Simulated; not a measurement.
Input (B3LYP-D3(BJ)/def2-TZVP):

Input:
```yaml
crystal:
  periodic: [false, false, false]
  atoms:
    - {symbol: O, position_ang: [-0.08707832, 1.63671731, -0.26581529]}
    - {symbol: C, position_ang: [-0.21345895, 0.27974886, 0.21810048]}
    - {symbol: H, position_ang: [0.79968795, 1.93716248, -0.03092225]}
    - {symbol: H, position_ang: [-0.09333898, 0.38022841, 1.36888258]}
    - {symbol: C, position_ang: [-1.47313163, -0.33074852, -0.32053561]}
    - {symbol: C, position_ang: [1.01512283, -0.52178655, -0.23992559]}
    - {symbol: H, position_ang: [0.99889989, -0.60868777, -1.32465363]}
    - {symbol: H, position_ang: [-2.33606793, 0.18464537, 0.17943437]}
    - {symbol: H, position_ang: [1.95505922, -0.04054354, 0.06599320]}
    - {symbol: H, position_ang: [-1.50654626, -1.37938790, 0.09032153]}
    - {symbol: H, position_ang: [0.98740299, -1.52241981, 0.18799595]}
basis:
  gaussian:
    orbitals: def2-TZVP
hamiltonian:
  xc: b3lyp
  dispersion: d3bj
total_charge: -1
relax: {f_tol: 0.002, max_steps: 150}
```

Output:

```
WARN dft: RAYON_NUM_THREADS=4 ignored (pool sized by the plan → 4); use --threads N
Functional definition: B3LYP
integrals: 0.07 GiB planned
999 factors; their error is unknown
mean field: 0.70 GiB planned
mean field evaluation 1: about -5265.3286 eV, gradient 5.5e1 eV
mean field evaluation 2: about -5231.5106 eV, gradient 9.8e1 eV
mean field evaluation 4: about -5272.3650 eV, gradient 8.9e0 eV
mean field evaluation 8: about -5272.5995 eV, gradient 5.7e-2 eV
mean field evaluation 16: about -5272.5829 eV, gradient 1.7e-4 eV
mean field -5272.58291112 eV, -193.7638480987 hartree, gradient 3.3e-5 eV, S^2 0.000000; 0 other end points of the search recorded, 0 dependent functions left out
the calculation of the forces begins
reference -5272.58316558 eV, -193.7638574499 hartree; 17, 17 occupied and 149, 149 virtual orbitals, 999 factors
relax step   1: F+E_penalty+E_count = -5272.88654002 eV  Δ(F+E_penalty+E_count) = +0.000e0 eV  max|allowed force component| = 1.029e0 eV/Å  Δτ_max = 0.0000 Å  (29 SCF iters, accepted)
these checks for a lower state are left out or cut short: starts, cluster_reference, orbital_swaps, neighbouring_geometries, increment
integrals: 0.07 GiB planned
999 factors; their error is unknown
mean field: 0.70 GiB planned
mean field -5272.63569101 eV, -193.7657877237 hartree, gradient 1.9e-5 eV, S^2 0.000000; 0 other end points of the search recorded, 0 dependent functions left out
the calculation of the forces begins
reference -5272.63594648 eV, -193.7657971122 hartree; 17, 17 occupied and 149, 149 virtual orbitals, 999 factors
relax step   2: F+E_penalty+E_count = -5272.93831026 eV  Δ(F+E_penalty+E_count) = -5.177e-2 eV  max|allowed force component| = 4.839e-1 eV/Å  Δτ_max = 0.0594 Å  (31 SCF iters, accepted)
these checks for a lower state are left out or cut short: starts, cluster_reference, orbital_swaps, neighbouring_geometries, increment
integrals: 0.07 GiB planned
999 factors; their error is unknown
mean field: 0.70 GiB planned
mean field evaluation 32: about -5272.6650 eV, gradient 1.1e-5 eV
mean field -5272.66499574 eV, -193.7668646527 hartree, gradient 1.1e-5 eV, S^2 0.000000; 0 other end points of the search recorded, 0 dependent functions left out
the calculation of the forces begins
reference -5272.66524849 eV, -193.7668739411 hartree; 17, 17 occupied and 149, 149 virtual orbitals, 999 factors
relax step   3: F+E_penalty+E_count = -5272.96738649 eV  Δ(F+E_penalty+E_count) = -2.908e-2 eV  max|allowed force component| = 8.743e-1 eV/Å  Δτ_max = 0.1273 Å  (32 SCF iters, accepted)
these checks for a lower state are left out or cut short: starts, cluster_reference, orbital_swaps, neighbouring_geometries, increment
integrals: 0.07 GiB planned
999 factors; their error is unknown
mean field: 0.70 GiB planned
mean field -5272.68675169 eV, -193.7676641692 hartree, gradient 1.7e-5 eV, S^2 0.000000; 0 other end points of the search recorded, 0 dependent functions left out
the calculation of the forces begins
reference -5272.68700474 eV, -193.7676734685 hartree; 17, 17 occupied and 149, 149 virtual orbitals, 999 factors
relax step   4: F+E_penalty+E_count = -5272.98869597 eV  Δ(F+E_penalty+E_count) = -2.131e-2 eV  max|allowed force component| = 4.333e-1 eV/Å  Δτ_max = 0.0548 Å  (31 SCF iters, accepted)
these checks for a lower state are left out or cut short: starts, cluster_reference, orbital_swaps, neighbouring_geometries, increment
integrals: 0.07 GiB planned
999 factors; their error is unknown
mean field: 0.70 GiB planned
mean field -5272.68347512 eV, -193.7675437574 hartree, gradient 9.9e-6 eV, S^2 0.000000; 0 other end points of the search recorded, 0 dependent functions left out
the calculation of the forces begins
reference -5272.68372933 eV, -193.7675530996 hartree; 17, 17 occupied and 149, 149 virtual orbitals, 999 factors
relax step   5: F+E_penalty+E_count = -5272.98552070 eV  Δ(F+E_penalty+E_count) = +3.175e-3 eV  max|allowed force component| = 8.749e-1 eV/Å  Δτ_max = 0.1311 Å  (32 SCF iters, rejected (line search))
these checks for a lower state are left out or cut short: starts, cluster_reference, orbital_swaps, neighbouring_geometries, increment
integrals: 0.07 GiB planned
999 factors; their error is unknown
[...]
the calculation of the forces begins
reference -5273.45176542 eV, -193.7957779052 hartree; 17, 17 occupied and 149, 149 virtual orbitals, 999 factors
relax step  81: F+E_penalty+E_count = -5273.72485841 eV  Δ(F+E_penalty+E_count) = +2.315e-4 eV  max|allowed force component| = 1.231e-1 eV/Å  Δτ_max = 0.0845 Å  (32 SCF iters, rejected (line search))
these checks for a lower state are left out or cut short: starts, cluster_reference, orbital_swaps, neighbouring_geometries, increment
integrals: 0.06 GiB planned
999 factors; their error is unknown
mean field: 0.64 GiB planned
mean field -5273.45200652 eV, -193.7957867656 hartree, gradient 1.3e-5 eV, S^2 0.000000; 0 other end points of the search recorded, 0 dependent functions left out
the calculation of the forces begins
reference -5273.45229198 eV, -193.7957972558 hartree; 17, 17 occupied and 149, 149 virtual orbitals, 999 factors
relax step  82: F+E_penalty+E_count = -5273.72610960 eV  Δ(F+E_penalty+E_count) = -1.020e-3 eV  max|allowed force component| = 2.986e-2 eV/Å  Δτ_max = 0.0412 Å  (33 SCF iters, accepted)
these checks for a lower state are left out or cut short: starts, cluster_reference, orbital_swaps, neighbouring_geometries, increment
integrals: 0.06 GiB planned
999 factors; their error is unknown
mean field: 0.64 GiB planned
mean field evaluation 608: about -5273.4520 eV, gradient 1.3e-5 eV
mean field -5273.45195478 eV, -193.7957848641 hartree, gradient 1.3e-5 eV, S^2 0.000000; 0 other end points of the search recorded, 0 dependent functions left out
the calculation of the forces begins
reference -5273.45223988 eV, -193.7957953414 hartree; 17, 17 occupied and 149, 149 virtual orbitals, 999 factors
relax step  83: F+E_penalty+E_count = -5273.72596594 eV  Δ(F+E_penalty+E_count) = +1.437e-4 eV  max|allowed force component| = 4.913e-2 eV/Å  Δτ_max = 0.0472 Å  (33 SCF iters, rejected (line search))
these checks for a lower state are left out or cut short: starts, cluster_reference, orbital_swaps, neighbouring_geometries, increment
integrals: 0.06 GiB planned
999 factors; their error is unknown
mean field: 0.64 GiB planned
mean field -5273.45236724 eV, -193.7958000216 hartree, gradient 1.3e-5 eV, S^2 0.000000; 0 other end points of the search recorded, 0 dependent functions left out
the calculation of the forces begins
reference -5273.45265265 eV, -193.7958105101 hartree; 17, 17 occupied and 149, 149 virtual orbitals, 999 factors
relax step  84: F+E_penalty+E_count = -5273.72641356 eV  Δ(F+E_penalty+E_count) = -3.040e-4 eV  max|allowed force component| = 3.034e-2 eV/Å  Δτ_max = 0.0234 Å  (33 SCF iters, accepted)
these checks for a lower state are left out or cut short: starts, cluster_reference, orbital_swaps, neighbouring_geometries, increment
integrals: 0.06 GiB planned
999 factors; their error is unknown
mean field: 0.64 GiB planned
mean field -5273.45268620 eV, -193.7958117433 hartree, gradient 1.3e-5 eV, S^2 0.000000; 0 other end points of the search recorded, 0 dependent functions left out
the calculation of the forces begins
reference -5273.45297146 eV, -193.7958222265 hartree; 17, 17 occupied and 149, 149 virtual orbitals, 999 factors
relax step  85: F+E_penalty+E_count = -5273.72662969 eV  Δ(F+E_penalty+E_count) = -2.161e-4 eV  max|allowed force component| = 2.440e-2 eV/Å  Δτ_max = 0.0309 Å  (33 SCF iters, accepted)
these checks for a lower state are left out or cut short: starts, cluster_reference, orbital_swaps, neighbouring_geometries, increment
integrals: 0.06 GiB planned
999 factors; their error is unknown
mean field: 0.64 GiB planned
mean field -5273.45301474 eV, -193.7958238169 hartree, gradient 1.3e-5 eV, S^2 0.000000; 0 other end points of the search recorded, 0 dependent functions left out
the calculation of the forces begins
reference -5273.45329981 eV, -193.7958342931 hartree; 17, 17 occupied and 149, 149 virtual orbitals, 999 factors
relax step  86: F+E_penalty+E_count = -5273.72678860 eV  Δ(F+E_penalty+E_count) = -1.589e-4 eV  max|allowed force component| = 8.133e-2 eV/Å  Δτ_max = 0.0463 Å  (33 SCF iters, accepted)
these checks for a lower state are left out or cut short: starts, cluster_reference, orbital_swaps, neighbouring_geometries, increment
integrals: 0.06 GiB planned
999 factors; their error is unknown
mean field: 0.64 GiB planned
mean field -5273.45319585 eV, -193.7958304726 hartree, gradient 1.3e-5 eV, S^2 0.000000; 0 other end points of the search recorded, 0 dependent functions left out
the calculation of the forces begins
reference -5273.45348092 eV, -193.7958409486 hartree; 17, 17 occupied and 149, 149 virtual orbitals, 999 factors
relax step  87: F+E_penalty+E_count = -5273.72691381 eV  Δ(F+E_penalty+E_count) = -1.252e-4 eV  max|allowed force component| = 5.523e-2 eV/Å  Δτ_max = 0.0195 Å  (32 SCF iters, accepted)
these checks for a lower state are left out or cut short: starts, cluster_reference, orbital_swaps, neighbouring_geometries, increment
integrals: 0.06 GiB planned
999 factors; their error is unknown
mean field: 0.64 GiB planned
mean field evaluation 640: about -5273.4530 eV, gradient 5.0e-1 eV
mean field -5273.45333753 eV, -193.7958356793 hartree, gradient 1.3e-5 eV, S^2 0.000000; 0 other end points of the search recorded, 0 dependent functions left out
the calculation of the forces begins
reference -5273.45362253 eV, -193.7958461528 hartree; 17, 17 occupied and 149, 149 virtual orbitals, 999 factors
relax step  88: F+E_penalty+E_count = -5273.72700959 eV  Δ(F+E_penalty+E_count) = -9.578e-5 eV  max|allowed force component| = 7.247e-3 eV/Å  Δτ_max = 0.0195 Å  (34 SCF iters, accepted)
these checks for a lower state are left out or cut short: starts, cluster_reference, orbital_swaps, neighbouring_geometries, increment
integrals: 0.06 GiB planned
999 factors; their error is unknown
mean field: 0.64 GiB planned
mean field -5273.45344090 eV, -193.7958394778 hartree, gradient 1.3e-5 eV, S^2 0.000000; 0 other end points of the search recorded, 0 dependent functions left out
the calculation of the forces begins
reference -5273.45372587 eV, -193.7958499505 hartree; 17, 17 occupied and 149, 149 virtual orbitals, 999 factors
relax step  89: F+E_penalty+E_count = -5273.72704794 eV  Δ(F+E_penalty+E_count) = -3.835e-5 eV  max|allowed force component| = 7.257e-3 eV/Å  Δτ_max = 0.0229 Å  (33 SCF iters, accepted)
these checks for a lower state are left out or cut short: starts, cluster_reference, orbital_swaps, neighbouring_geometries, increment
integrals: 0.06 GiB planned
999 factors; their error is unknown
mean field: 0.64 GiB planned
mean field -5273.45347273 eV, -193.7958406477 hartree, gradient 1.3e-5 eV, S^2 0.000000; 0 other end points of the search recorded, 0 dependent functions left out
the calculation of the forces begins
reference -5273.45375772 eV, -193.7958511210 hartree; 17, 17 occupied and 149, 149 virtual orbitals, 999 factors
relax step  90: F+E_penalty+E_count = -5273.72705675 eV  Δ(F+E_penalty+E_count) = -8.811e-6 eV  max|allowed force component| = 1.909e-2 eV/Å  Δτ_max = 0.0165 Å  (33 SCF iters, accepted)
these checks for a lower state are left out or cut short: starts, cluster_reference, orbital_swaps, neighbouring_geometries, increment
integrals: 0.06 GiB planned
999 factors; their error is unknown
mean field: 0.64 GiB planned
mean field -5273.45347536 eV, -193.7958407443 hartree, gradient 1.3e-5 eV, S^2 0.000000; 0 other end points of the search recorded, 0 dependent functions left out
the calculation of the forces begins
reference -5273.45376036 eV, -193.7958512181 hartree; 17, 17 occupied and 149, 149 virtual orbitals, 999 factors
relax step  91: F+E_penalty+E_count = -5273.72706049 eV  Δ(F+E_penalty+E_count) = -3.738e-6 eV  max|allowed force component| = 6.292e-3 eV/Å  Δτ_max = 0.0031 Å  (34 SCF iters, accepted)
these checks for a lower state are left out or cut short: starts, cluster_reference, orbital_swaps, neighbouring_geometries, increment
integrals: 0.06 GiB planned
999 factors; their error is unknown
mean field: 0.64 GiB planned
mean field evaluation 672: about -5273.4535 eV, gradient 1.3e-5 eV
mean field -5273.45347359 eV, -193.7958406795 hartree, gradient 1.3e-5 eV, S^2 0.000000; 0 other end points of the search recorded, 0 dependent functions left out
the calculation of the forces begins
reference -5273.45375858 eV, -193.7958511525 hartree; 17, 17 occupied and 149, 149 virtual orbitals, 999 factors
relax step  92: F+E_penalty+E_count = -5273.72706361 eV  Δ(F+E_penalty+E_count) = -3.120e-6 eV  max|allowed force component| = 7.464e-4 eV/Å  Δτ_max = 0.0013 Å  (34 SCF iters, accepted)
integrals: 0.06 GiB planned
999 factors; their error is unknown
mean field: 0.64 GiB planned
mean field -5273.45347359 eV, -193.7958406795 hartree, gradient 1.3e-5 eV, S^2 0.000000; 1 other end points of the search recorded, 0 dependent functions left out
the calculation of the forces begins
reference -5273.45375858 eV, -193.7958511525 hartree; 17, 17 occupied and 149, 149 virtual orbitals, 999 factors
Total energy: -5273.72734859 eV, -193.8059054000 hartree
Atom 0 at     0.794031     2.541074     0.450820 Å, force     0.000263     0.000425    -0.000316 eV/Å
Atom 1 at    -0.274150    -0.043915    -0.090042 Å, force    -0.000488    -0.000746     0.000720 eV/Å
Atom 2 at     0.518673     2.696493     1.364421 Å, force    -0.000104     0.000169     0.000336 eV/Å
Atom 3 at    -0.007615     1.049324     0.076634 Å, force    -0.000141     0.000097    -0.000324 eV/Å
Atom 4 at    -1.478602    -0.560442     0.147658 Å, force     0.000693    -0.000007    -0.000339 eV/Å
Atom 5 at     0.883467    -0.880262    -0.542028 Å, force    -0.000014    -0.000178     0.000295 eV/Å
Atom 6 at     0.648514    -1.950838    -0.601705 Å, force    -0.000162    -0.000258    -0.000074 eV/Å
Atom 7 at    -2.301578     0.065069     0.481528 Å, force     0.000310    -0.000073     0.000462 eV/Å
Atom 8 at     1.232381    -0.544846    -1.524997 Å, force    -0.000012    -0.000131    -0.000027 eV/Å
Atom 9 at    -1.697877    -1.623692     0.030505 Å, force    -0.000095     0.000283    -0.000662 eV/Å
Atom 10 at     1.729307    -0.733037     0.136082 Å, force    -0.000250     0.000420    -0.000071 eV/Å
Dipole moment:    -0.387801    -1.448149    -0.123432 e Å
```
